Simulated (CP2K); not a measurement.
**revPBE-D3(BJ)/TZV2P-MOLOPT-PBE-GTH (core potential) run of BNH4 (SMILES BN)**

Aim: the energy change on altering one bond length of BNH4 at revPBE-D3(BJ)/TZV2P-MOLOPT-PBE-GTH (core potential), from 2 runs. 

Program for the calculation: CP2K 2026.2.

1 further run of the same task is left out (set aside as unsound or not needed).

## 1. The molecule

BNH4: 6 atoms, total charge 0, spin state singlet. As SMILES, `BN`. Geometry: relaxed at PBE0-D4/def2-TZVP.

Bond lengths: B1–N2 1.385 Å, B1–H3 1.197 Å, B1–H4 1.197 Å, N2–H5 1.006 Å, N2–H6 1.006 Å. Angles: B1–N2–H5 123.2°, B1–N2–H6 123.2°, N2–B1–H3 119.0°, N2–B1–H4 119.0°, H5–N2–H6 113.5°, H3–B1–H4 122.0°.

## 2. The energy at revPBE-D3(BJ)/TZV2P-MOLOPT-PBE-GTH (core potential)

The input, run.inp:

```
&global
   project run
   run_type ENERGY
   print_level MEDIUM
&end global
&force_eval
   method QUICKSTEP
   &dft
      basis_set_file_name BASIS_MOLOPT_UZH
      potential_file_name POTENTIAL_UZH
      # Quickstep
      &qs
         method GPW
         eps_default 1.0E-10
      &end qs
      # real-space grids
      &mgrid
         cutoff 400
         rel_cutoff 50
         ngrids 4
      &end mgrid
      &poisson
         periodic NONE
         poisson_solver MULTIPOLE
      &end poisson
      # self-consistent field
      &scf
         scf_guess ATOMIC
         eps_scf 1.0E-06
         max_scf 80
         added_mos 3
         &diagonalization
            algorithm STANDARD
         &end diagonalization
         &mixing
            method DIRECT_P_MIXING
            alpha 0.4
         &end mixing
      &end scf
      &xc
         &xc_functional
            &pbe
               parametrization REVPBE
            &end pbe
         &end xc_functional
         &vdw_potential
            potential_type PAIR_POTENTIAL
            &pair_potential
               type DFTD3(BJ)
               parameter_file_name dftd3.dat
               reference_functional revPBE
               r_cutoff 15
            &end pair_potential
         &end vdw_potential
      &end xc
      &print
         &moments
            periodic F
            reference COM
            max_moment 1
         &end moments
         &mo ON
            energies T
            occupation_numbers T
            ndigits 6
            &each
               qs_scf 0
            &end each
            add_last NUMERIC
         &end mo
         &hirshfeld OFF
         &end hirshfeld
      &end print
   &end dft
   # structure
   &subsys
      &cell
         abc 8.3 9.7 8.9
         periodic NONE
      &end cell
      &coord
         B     -0.128200    -0.679600    -0.025600
         N      0.146100     0.677400     0.010800
         H      0.225800    -1.368000     0.887500
         H     -0.712000    -1.128700    -0.969200
         H     -0.121600     1.313700    -0.720800
         H      0.632000     1.121400     0.771300
      &end coord
      &topology
         &center_coordinates
         &end center_coordinates
      &end topology
      &kind B
         basis_set TZV2P-MOLOPT-PBE-GTH-q3
         potential GTH-PBE-q3
      &end kind
      &kind N
         basis_set TZV2P-MOLOPT-PBE-GTH-q5
         potential GTH-PBE-q5
      &end kind
      &kind H
         basis_set TZV2P-MOLOPT-PBE-GTH-q1
         potential GTH-PBE-q1
      &end kind
   &end subsys
&end force_eval
```

Run with:

```bash
OMP_NUM_THREADS=1 cp2k.psmp run.inp > run.out
```

The program printed:

```text
CP2K| version string:                                       CP2K version 2026.2
[...]
 GLOBAL| Method name                                                        CP2K
[...]
 GLOBAL| Run type                                                         ENERGY
[...]
 DFT| Spin restricted Kohn-Sham (RKS) calculation                            RKS
 DFT| Multiplicity                                                             1
[...]
 DFT| Charge                                                                   0
[...]
 FUNCTIONAL| PBE:
[...]
 QS| Method:                                                                 GPW
[...]
 QS| Density cutoff [a.u.]:                                                200.0
[...]
 QS| Relative density cutoff [a.u.]:                                        25.0
[...]
                             - Atoms:                                          6
[...]
                             - Spherical basis functions:                    114
[...]
 Number of electrons:                                                         12
[...]
     1 P_Mix/Diag. 0.40E+00    0.8     1.11112439       -14.7916999094 -1.48E+01
[...]
    14 DIIS/Diag.  0.80E-06    0.8     0.00000043       -15.2108699932 -2.17E-12
  *** SCF run converged in    14 steps ***
[...]
  Overlap energy of the core charge distribution:               0.00000460667232
  Self energy of the core charge distribution:                -36.52712645586966
  Core Hamiltonian energy:                                     11.45561180206369
  Hartree energy:                                              14.94561518740315
  Exchange-correlation energy:                                 -5.07907382613295
  Dispersion energy:                                           -0.00590130735916
  Total energy:                                               -15.21086999322260
[...]
                     Mulliken Population Analysis
 #  Atom  Element  Kind  Atomic population                           Net charge
       1     B        1          2.726464                              0.273536
       2     N        2          5.166052                             -0.166052
       3     H        3          1.032050                             -0.032050
       4     H        3          1.031998                             -0.031998
       5     H        3          1.021693                             -0.021693
       6     H        3          1.021743                             -0.021743
 # Total charge                             12.000000                 -0.000000
[...]
  Dipole moment [Debye]
    X=  0.3952833E+00 Y=  0.1950378E+01 Z=  0.5146829E-01  Total=      1.9906959
 ENERGY| Total FORCE_EVAL ( QS ) energy [hartree]            -15.210869993222603
[...]
```

It took 13 s on 1 thread of Arm Neoverse V1, shared host; peak memory 0.6 GiB.

## 3. The distorted shape

The input, run.inp:

```
&GLOBAL
    PROJECT run
    RUN_TYPE ENERGY
    PRINT_LEVEL MEDIUM
&END GLOBAL

&FORCE_EVAL
    METHOD QS
    &DFT
        BASIS_SET_FILE_NAME BASIS_MOLOPT_UZH
        POTENTIAL_FILE_NAME POTENTIAL_UZH
        &QS
            METHOD GPW
            EPS_DEFAULT 1.0E-10
        &END QS
        # plane-wave cutoff in Ry
        &MGRID
            CUTOFF 400
            REL_CUTOFF 50
            NGRIDS 4
        &END MGRID
        &POISSON
            PERIODIC NONE
            POISSON_SOLVER MULTIPOLE
        &END POISSON
        # self-consistent field
        &SCF
            SCF_GUESS ATOMIC
            EPS_SCF 1.0E-06
            MAX_SCF 50
            &OT
                MINIMIZER DIIS
                PRECONDITIONER FULL_SINGLE_INVERSE
            &END OT
            &OUTER_SCF
                EPS_SCF 1.0E-06
                MAX_SCF 8
            &END OUTER_SCF
        &END SCF
        &XC
            &XC_FUNCTIONAL
                &PBE
                    PARAMETRIZATION REVPBE
                &END PBE
            &END XC_FUNCTIONAL
            &VDW_POTENTIAL
                POTENTIAL_TYPE PAIR_POTENTIAL
                &PAIR_POTENTIAL
                    TYPE DFTD3(BJ)
                    PARAMETER_FILE_NAME dftd3.dat
                    REFERENCE_FUNCTIONAL revPBE
                    R_CUTOFF 15
                &END PAIR_POTENTIAL
            &END VDW_POTENTIAL
        &END XC
        &PRINT
            &MOMENTS
                PERIODIC F
                REFERENCE COM
                MAX_MOMENT 1
            &END MOMENTS
            &MO_CUBES
                NLUMO 3
                NHOMO -1
                WRITE_CUBE F
            &END MO_CUBES
            &HIRSHFELD OFF
            &END HIRSHFELD
        &END PRINT
    &END DFT
    &SUBSYS
        &CELL
            ABC 8.4 9.9 8.9
            PERIODIC NONE
        &END CELL
        &COORD
            B     -0.169352    -0.883187    -0.031061
            N      0.146100     0.677400     0.010800
            H      0.184648    -1.571587     0.882039
            H     -0.753152    -1.332287    -0.974661
            H     -0.121600     1.313700    -0.720800
            H      0.632000     1.121400     0.771300
        &END COORD
        &TOPOLOGY
            &CENTER_COORDINATES
            &END CENTER_COORDINATES
        &END TOPOLOGY
        &KIND B
            BASIS_SET TZV2P-MOLOPT-PBE-GTH-q3
            POTENTIAL GTH-PBE-q3
        &END KIND
        &KIND N
            BASIS_SET TZV2P-MOLOPT-PBE-GTH-q5
            POTENTIAL GTH-PBE-q5
        &END KIND
        &KIND H
            BASIS_SET TZV2P-MOLOPT-PBE-GTH-q1
            POTENTIAL GTH-PBE-q1
        &END KIND
    &END SUBSYS
&END FORCE_EVAL
```

Run with:

```bash
OMP_NUM_THREADS=1 cp2k.psmp run.inp > run.out
```

The program printed:

```text
CP2K| version string:                                       CP2K version 2026.2
[...]
 GLOBAL| Method name                                                        CP2K
[...]
 GLOBAL| Run type                                                         ENERGY
[...]
 DFT| Spin restricted Kohn-Sham (RKS) calculation                            RKS
 DFT| Multiplicity                                                             1
[...]
 DFT| Charge                                                                   0
[...]
 FUNCTIONAL| PBE:
[...]
 QS| Method:                                                                 GPW
[...]
 QS| Density cutoff [a.u.]:                                                200.0
[...]
 QS| Relative density cutoff [a.u.]:                                        25.0
[...]
                             - Atoms:                                          6
[...]
                             - Spherical basis functions:                    114
[...]
 Number of electrons:                                                         12
[...]
     1 OT DIIS     0.80E-01    0.9     0.12409168       -13.4842200415 -1.35E+01
[...]
    33 OT DIIS     0.80E-01    0.9     0.00000078       -15.1900083577 -1.52E-10
  *** SCF run converged in    33 steps ***
[...]
  Overlap energy of the core charge distribution:               0.00000326790364
  Self energy of the core charge distribution:                -36.52712645586966
  Core Hamiltonian energy:                                     11.18652139645952
  Hartree energy:                                              15.15652327893838
  Exchange-correlation energy:                                 -5.00024854336597
  Dispersion energy:                                           -0.00568130174805
  Total energy:                                               -15.19000835768214
[...]
                     Mulliken Population Analysis
 #  Atom  Element  Kind  Atomic population                           Net charge
       1     B        1          2.729347                              0.270653
       2     N        2          5.228844                             -0.228844
       3     H        3          1.008206                             -0.008206
       4     H        3          1.008191                             -0.008191
       5     H        3          1.012632                             -0.012632
       6     H        3          1.012780                             -0.012780
 # Total charge                             12.000000                 -0.000000
[...]
  Dipole moment [Debye]
    X=  0.2667529E+00 Y=  0.1321516E+01 Z=  0.3491291E-01  Total=      1.3486215
[...]
 HOMO - LUMO gap [eV] :    5.080935
 ENERGY| Total FORCE_EVAL ( QS ) energy [hartree]            -15.190008357682137
[...]
```

Wall time 31 s (1 thread of Arm Neoverse V1, shared host); peak memory 0.63 GiB.

## 4. Results

At revPBE-D3(BJ)/TZV2P-MOLOPT-PBE-GTH (core potential):

| quantity | value |
| --- | --- |
| first shape: total energy | -15.21087 Eh |
| first shape: dipole moment | 1.99 D |
| first shape: HOMO energy | -7.24 eV |
| first shape: LUMO energy | -0.62 eV |
| first shape: HOMO–LUMO gap | 6.62 eV |
| first shape: dispersion energy | -15.49 kJ/mol |
| distorted shape: total energy | -15.19001 Eh |
| distorted shape: dipole moment | 1.35 D |
| distorted shape: HOMO energy | -6.49 eV |
| distorted shape: LUMO energy | -1.41 eV |
| distorted shape: HOMO–LUMO gap | 5.08 eV |
| distorted shape: dispersion energy | -14.92 kJ/mol |
| energy change with the B1–N2 bond stretched from 1.385 to 1.593 Å | 0.568 eV |

In words: With the B1–N2 bond stretched from 1.385 to 1.593 Å the energy rises by 0.57 eV (13.1 kcal/mol). The first shape isn't relaxed at this level, so the change isn't measured from a minimum.
